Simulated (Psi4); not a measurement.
# CH3NO (Nitrosomethane) at MP2/def2-SVP (sweep point 8)

What is the vertical electron affinity of CH3NO (Nitrosomethane) at MP2/def2-SVP (sweep point 8)? 

Program for the calculation: Psi4 1.11.

2 further runs of the same task are left out: 2 set aside as unsound or not needed.

**1. The structure to begin with**

CH3NO: 6 atoms, total charge 0, spin state singlet. As SMILES, `CN=O`. Geometry: relaxed at GFN2-xTB.

Bond lengths: C1–N2 1.438 Å, N2–O3 1.210 Å, C1–H4 1.091 Å, C1–H5 1.091 Å, C1–H6 1.094 Å. Angles: C1–N2–O3 117.1°, N2–C1–H4 106.6°, N2–C1–H5 106.6°, N2–C1–H6 114.1°, H4–C1–H5 106.8°, H4–C1–H6 111.2°, H5–C1–H6 111.2°.

**2. The energy at MP2/def2-SVP (sweep point 8)**

File input.in:

```
memory 1600 MB

molecule m {
  0 1
  C     -0.168550     0.293000    -0.254030
  N     -0.089250    -0.906900     0.535100
  O      0.956690    -1.125080     1.103810
  H     -0.432900    -0.016600    -1.266350
  H     -1.013570     0.865160     0.131860
  H      0.747570     0.890420    -0.250410
  units angstrom
  symmetry c1
}

set {
  basis def2-SVP
  reference rhf
  puream true
  scf_type pk
  num_frozen_docc 3
  mp2_type conv
}

energy_value, wavefunction = energy('mp2', return_wfn=True)
```

The run is started by

```sh
$ psi4 input.in input.out -n 1
```

input.out:

```text
[...]
  Running in c1 symmetry.
[...]
  Nuclear repulsion =   70.737289183888038
[...]
  Multiplicity = 1
[...]
  Nalpha       = 12
  Nbeta        = 12
[...]
    Number of basis functions: 57
[...]
   @RHF iter   1:  -168.62142627749031   -6.55239e-01   6.22631e-03 DIIS/ADIIS
[...]
   @RHF iter  12:  -168.69321964324405   -6.67910e-12   7.31904e-09 DIIS
[...]
    Orbital Energies [Eh]
    ---------------------
    Doubly Occupied:
       1A    -20.620400     2A    -15.692133     3A    -11.277723
       4A     -1.497130     5A     -1.083402     6A     -0.844957
       7A     -0.696667     8A     -0.683115     9A     -0.647307
      10A     -0.562273    11A     -0.533634    12A     -0.404337
[...]
  @RHF Final Energy:  -168.69321964324405
   => Energetics <=
    Nuclear Repulsion Energy =             70.7372891838880378
    One-Electron Energy =                -369.7748608813057558
    Two-Electron Energy =                 130.3443520541736689
    Total Energy =                       -168.6932196432440492
[...]
 Multipole Moments:
 ------------------------------------------------------------------------------------
     Multipole            Electronic (a.u.)      Nuclear  (a.u.)        Total (a.u.)
 ------------------------------------------------------------------------------------
 L = 1.  Multiply by 2.5417464519 to convert [e a0] to [Debye]
 Dipole X            :          0.9749232           -1.3582984           -0.3833752
 Dipole Y            :         -2.3866094            3.2168802            0.8302708
 Dipole Z            :          1.9071119           -2.5887853           -0.6816734
 Magnitude           :                                                    1.1406160
[...]
	SCS-MP2 Total Energy (a.u.)        :  -169.17347070545026
	SOS-MP2 Total Energy (a.u.)        :  -169.13301114165665
	SCSN-MP2 Total Energy (a.u.)       :  -168.90684614007421
[...]
	SOS-PI-MP2 Total Energy (a.u.)     :  -169.20630972472540
[...]
	MP2 Total Energy (a.u.)            :  -169.18109124996863
[...]
```

It took 2.7 s on 1 thread of Intel Xeon Platinum 8259CL at 2.50GHz (Skylake/Cascade Lake), shared host; peak memory 0.23 GiB.

**3. The doublet anion at the same level**

File calc.inp:

```
memory 1600 MB

molecule {
  -1 2
  C     -0.168550     0.293000    -0.254030
  N     -0.089250    -0.906900     0.535100
  O      0.956690    -1.125080     1.103810
  H     -0.432900    -0.016600    -1.266350
  H     -1.013570     0.865160     0.131860
  H      0.747570     0.890420    -0.250410
  symmetry c1
}

set {
  reference       uhf
  puream          true
  scf_type        pk
  num_frozen_docc 3
  mp2_type        conv
  maxiter         150
}

e, wfn = energy('mp2/def2-SVP', return_wfn=True)
```

The run is started by

```sh
$ psi4 -i calc.inp -o calc.out -n 1
```

calc.out:

```text
[...]
  Running in c1 symmetry.
[...]
  Nuclear repulsion =   70.737289183888038
[...]
  Multiplicity = 2
[...]
  Nalpha       = 13
  Nbeta        = 12
[...]
    Number of basis functions: 57
[...]
   @UHF iter   1:  -168.53159858060963   -5.65412e-01   7.94234e-03 ADIIS/DIIS
[...]
   @UHF iter  17:  -168.65224936984981   -1.08002e-12   5.91067e-09 DIIS
[...]
   @S^2 Observed:                7.640128636E-01
[...]
    Orbital Energies [Eh]
    ---------------------
    Alpha Occupied:
       1A    -20.224204     2A    -15.286356     3A    -11.016048
       4A     -1.146349     5A     -0.790438     6A     -0.566092
       7A     -0.409999     8A     -0.385969     9A     -0.356542
      10A     -0.306675    11A     -0.259597    12A     -0.058605
      13A     -0.029735
    Alpha Virtual:
      14A      0.374679    15A      0.445470    16A      0.447568
      17A      0.564704    18A      0.796398    19A      0.834689
      20A      0.952108    21A      1.014354    22A      1.066178
      23A      1.108949    24A      1.109741    25A      1.126050
[...]
  @UHF Final Energy:  -168.65224936984981
   => Energetics <=
    Nuclear Repulsion Energy =             70.7372891838880378
    One-Electron Energy =                -377.5934374886954856
    Two-Electron Energy =                 138.2038989349576354
    Total Energy =                       -168.6522493698498124
  UHF NO Occupations:
  HONO-2 :   11  A 1.9983453
  HONO-1 :   12  A 1.9959882
[...]
 Multipole Moments:
 ------------------------------------------------------------------------------------
     Multipole            Electronic (a.u.)      Nuclear  (a.u.)        Total (a.u.)
 ------------------------------------------------------------------------------------
 L = 1.  Multiply by 2.5417464519 to convert [e a0] to [Debye]
 Dipole X            :          1.0577969           -1.3582984           -0.3005014
 Dipole Y            :         -2.3705828            3.2168802            0.8462974
 Dipole Z            :          1.9314930           -2.5887853           -0.6572923
 Magnitude           :                                                    1.1129032
[...]
	SCS-MP2 Total Energy (a.u.)        :  -169.11545777611968
	SOS-MP2 Total Energy (a.u.)        :  -169.11002143833824
	SCSN-MP2 Total Energy (a.u.)       :  -168.86687911961420
[...]
	SOS-PI-MP2 Total Energy (a.u.)     :  -169.14523467437579
[...]
	MP2 Total Energy (a.u.)            :  -169.12633045168255
[...]
```

Run time: 3 s. Hardware: 1 thread of Intel Xeon Platinum 8259CL at 2.50GHz (Skylake/Cascade Lake), shared host; peak memory 0.23 GiB.

**4. Summary of results**

Level: MP2/def2-SVP (sweep point 8), 3 core orbitals frozen.

| quantity | value |
| --- | --- |
| singlet CH3NO: total energy | -169.18109 Eh |
| singlet CH3NO: HOMO energy (Hartree–Fock orbitals) | -11.00 eV |
| singlet CH3NO: LUMO energy (Hartree–Fock orbitals) | 2.86 eV |
| singlet CH3NO: HOMO–LUMO gap (Hartree–Fock orbitals) | 13.87 eV |
| singlet CH3NO: correlation energy (3 core orbitals frozen) | -487.9 mEh |
| doublet anion: total energy | -169.12633 Eh |
| doublet anion: HOMO energy (Hartree–Fock orbitals) (highest over α and β) | -0.81 eV |
| doublet anion: LUMO energy (Hartree–Fock orbitals) (lowest over α and β) | 10.20 eV |
| doublet anion: correlation energy (3 core orbitals frozen) | -474.1 mEh |
| doublet anion: ⟨S²⟩ of the reference determinant | 0.764 |
| vertical electron affinity (to the doublet anion) | -1.490 eV |

What this shows: The anion lies 1.49 eV (34 kcal/mol) above the neutral: the electron isn't bound at this level, and such a value depends on the basis. Without diffuse functions anions come out too high.
